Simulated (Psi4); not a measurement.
**B3LYP/def2-TZVP run of AlH3S (SMILES [AlH2][SH])**

Aim: the energy change on altering one bond length of AlH3S at B3LYP/def2-TZVP, from 2 runs. 

The results are computed with Psi4 1.11.

1 further run of the same task is left out (set aside as unsound or not needed).

**1. The system as given**

AlH3S: 5 atoms, total charge 0, spin state singlet. As SMILES, `[AlH2][SH]`. The coordinates come from a PBE0-D4/def2-TZVP relaxation.

Bond lengths: Al1–S2 2.181 Å, Al1–H3 1.579 Å, Al1–H4 1.581 Å, S2–H5 1.344 Å. Angles: Al1–S2–H5 93.7°, S2–Al1–H3 116.5°, S2–Al1–H4 118.9°, H3–Al1–H4 124.6°.

**2. Energy and gradient at B3LYP/def2-TZVP**

Contents of calc.py:

```python
import psi4

psi4.set_memory(1600000000)
psi4.set_num_threads(1)
psi4.core.set_output_file('alh3s.out', False)

mol = psi4.geometry("""
0 1
Al    -0.616100    -0.064200    -0.181700
S      1.129100    -0.343100     1.096600
H     -1.981700    -0.650100     0.351100
H     -0.441100     0.696000    -1.556400
H      1.959700     0.287800     0.249000
symmetry c1
no_reorient
no_com
""")

psi4.set_options({
    'basis': 'def2-TZVP',
    'puream': True,
    'e_convergence': 1e-09,
    'd_convergence': 1e-08,
    'scf_type': 'pk',
    'dft_radial_points': 99,
    'dft_spherical_points': 590,
})

energy_value, wavefunction = psi4.gradient('B3LYP', return_wfn=True)
print('gradient / Eh bohr^-1')
print(energy_value.np.round(6))
print(f'energy = {wavefunction.energy():.10f} Eh')
```

Launch:

```sh
$ python calc.py
```

alh3s.out:

```text
[...]
  Running in c1 symmetry.
[...]
  Nuclear repulsion =   73.814899731463512
[...]
  Multiplicity = 1
[...]
  Nalpha       = 16
  Nbeta        = 16
[...]
    Number of basis functions: 92
[...]
   @RKS iter   1:  -642.42579574606589   -3.36338e-01   5.51304e-03 ADIIS/DIIS
[...]
   @RKS iter  10:  -642.51594548830610   -2.04636e-12   3.71406e-09 DIIS
[...]
    Orbital Energies [Eh]
    ---------------------
    Doubly Occupied:
       1A    -88.851057     2A    -56.036679     3A     -7.930218
       4A     -5.892447     5A     -5.888327     6A     -5.886773
       7A     -4.145769     8A     -2.703041     9A     -2.696695
      10A     -2.694644    11A     -0.725160    12A     -0.435558
      13A     -0.398441    14A     -0.318047    15A     -0.308978
      16A     -0.279027
[...]
  @RKS Final Energy:  -642.51594548830610
   => Energetics <=
    Nuclear Repulsion Energy =             73.8148997314635125
    One-Electron Energy =               -1036.1641841902833221
    Two-Electron Energy =                 356.5018583988527894
    DFT Exchange-Correlation Energy =     -36.6685194283389535
    Empirical Dispersion Energy =           0.0000000000000000
    VV10 Nonlocal Energy =                  0.0000000000000000
    Total Energy =                       -642.5159454883061017
[...]
 Multipole Moments:
 ------------------------------------------------------------------------------------
     Multipole            Electronic (a.u.)      Nuclear  (a.u.)        Total (a.u.)
 ------------------------------------------------------------------------------------
 L = 1.  Multiply by 2.5417464519 to convert [e a0] to [Debye]
 Dipole X            :        -18.1326922           18.1285207           -0.0041715
 Dipole Y            :         11.4917757          -11.3204044            0.1713714
 Dipole Z            :        -27.2138981           26.8855115           -0.3283866
 Magnitude           :                                                    0.3704366
[...]
  -Total Gradient:
     Atom            X                  Y                   Z
    ------   -----------------  -----------------  -----------------
       1        0.003145296353    -0.000342052397     0.002005759957
       2       -0.001673452706     0.000291821197    -0.001274039841
       3       -0.001155799755    -0.000598369878     0.000643324488
       4        0.000437003507     0.000744025868    -0.001234654366
       5       -0.000753080787    -0.000095394688    -0.000140461714
[...]
```

Standard output:

```text
gradient / Eh bohr^-1
[[ 3.145e-03 -3.420e-04  2.006e-03]
 [-1.673e-03  2.920e-04 -1.274e-03]
 [-1.156e-03 -5.980e-04  6.430e-04]
 [ 4.370e-04  7.440e-04 -1.235e-03]
 [-7.530e-04 -9.500e-05 -1.400e-04]]
energy = -642.5159454883 Eh
```

Run time: 16 s. Hardware: 1 thread of Intel Xeon Platinum 8375C at 2.90GHz (Ice Lake), shared host; peak memory 0.68 GiB.

**3. The distorted shape, same level**

Contents of alh3s.xyz:

```xyz
5
AlH3S
Al     1.022579     0.638862    -0.821044
S      2.767779     0.359962     0.457256
H     -1.981700    -0.650100     0.351100
H      1.197579     1.399062    -2.195744
H      3.598379     0.990862    -0.390344
```

Contents of run.py:

```python
import numpy as np
from ase.calculators.psi4 import Psi4
from ase.io import read

atoms = read('alh3s.xyz')
calc = Psi4(atoms=atoms, method='b3lyp', basis='def2-TZVP', memory='1600MB', num_threads=1, charge=0, multiplicity=1, label='alh3s')
calc.psi4.set_options({'puream': True, 'e_convergence': 1e-09, 'd_convergence': 1e-08, 'scf_type': 'pk', 'dft_radial_points': 99, 'dft_spherical_points': 590})
atoms.calc = calc

forces = atoms.get_forces()
print(f'energy: {atoms.get_potential_energy():.6f} eV')
print('forces / eV A^-1')
print(np.round(forces, 5))
```

Launch:

```sh
$ python run.py
```

alh3s.dat:

```text
[...]
  Running in c1 symmetry.
[...]
  Nuclear repulsion =   70.433047512402766
[...]
  Multiplicity = 1
[...]
  Nalpha       = 16
  Nbeta        = 16
[...]
    Number of basis functions: 92
[...]
   @RKS iter   1:  -642.27600690473923   -3.11919e-01   5.43370e-03 DIIS/ADIIS
[...]
   @RKS iter  13:  -642.36856769525002   -6.36646e-12   9.88358e-10 DIIS
[...]
    Orbital Energies [Eh]
    ---------------------
    Doubly Occupied:
       1A    -88.878259     2A    -56.099854     3A     -7.956958
       4A     -5.919166     5A     -5.915343     6A     -5.913259
       7A     -4.203385     8A     -2.759246     9A     -2.755567
      10A     -2.752510    11A     -0.750293    12A     -0.451101
      13A     -0.419041    14A     -0.336258    15A     -0.301899
      16A     -0.222265
[...]
  @RKS Final Energy:  -642.36856769525002
   => Energetics <=
    Nuclear Repulsion Energy =             70.4330475124027657
    One-Electron Energy =               -1028.3079112832824649
    Two-Electron Energy =                 352.0457502470722488
    DFT Exchange-Correlation Energy =     -36.5394541714425856
    Empirical Dispersion Energy =           0.0000000000000000
    VV10 Nonlocal Energy =                  0.0000000000000000
    Total Energy =                       -642.3685676952501353
[...]
 Multipole Moments:
 ------------------------------------------------------------------------------------
     Multipole            Electronic (a.u.)      Nuclear  (a.u.)        Total (a.u.)
 ------------------------------------------------------------------------------------
 L = 1.  Multiply by 2.5417464519 to convert [e a0] to [Debye]
 Dipole X            :          3.1081374           -1.9045003            1.2036371
 Dipole Y            :          0.5227180            0.1074264            0.6301444
 Dipole Z            :          0.3335122           -1.0199107           -0.6863985
 Magnitude           :                                                    1.5221587
[...]
  -Total Gradient:
     Atom            X                  Y                   Z
    ------   -----------------  -----------------  -----------------
       1        0.016611945820     0.007058579143    -0.006346780542
       2        0.001586107015     0.003054050581    -0.005145627513
       3       -0.022528090578    -0.009733858747     0.008919340460
       4        0.004040039648     0.000762247409     0.000273445511
       5        0.000289753634    -0.001139635325     0.002296879672
[...]
```

The script printed:

```text
energy: -17479.739065 eV
forces / eV A^-1
[[-0.85422 -0.36297  0.32636]
 [-0.08156 -0.15705  0.2646 ]
 [ 1.15844  0.50054 -0.45865]
 [-0.20775 -0.0392  -0.01406]
 [-0.0149   0.0586  -0.11811]]
```

Run time: 16 s. Hardware: 1 thread of Intel Xeon Platinum 8375C at 2.90GHz (Ice Lake), shared host; peak memory 0.94 GiB.

**4. What came out**

At B3LYP/def2-TZVP:

```
                                                          quantity          value
                                         first shape: total energy  -642.51595 Eh
                                        first shape: dipole moment         0.94 D
                                          first shape: HOMO energy       -7.59 eV
                                          first shape: LUMO energy       -1.60 eV
                                        first shape: HOMO–LUMO gap        5.99 eV
                             first shape: largest force on an atom     0.193 eV/Å
                                     distorted shape: total energy  -642.36857 Eh
                                    distorted shape: dipole moment         3.87 D
                                      distorted shape: HOMO energy       -6.05 eV
                                      distorted shape: LUMO energy       -3.78 eV
                                    distorted shape: HOMO–LUMO gap        2.27 eV
                         distorted shape: largest force on an atom     1.343 eV/Å
energy change with the Al1–H3 bond stretched from 1.579 to 3.473 Å       4.010 eV
```

In words: One bond (distorted shape) is far stretched, which a spin-restricted single reference describes badly; a broken-symmetry solution may lie lower. With the Al1–H3 bond stretched from 1.579 to 3.473 Å the energy rises by 4.01 eV (387 kJ/mol). The first shape isn't relaxed at this level, so the change isn't measured from a minimum. A restricted reference can't describe the breaking bond well at this length.
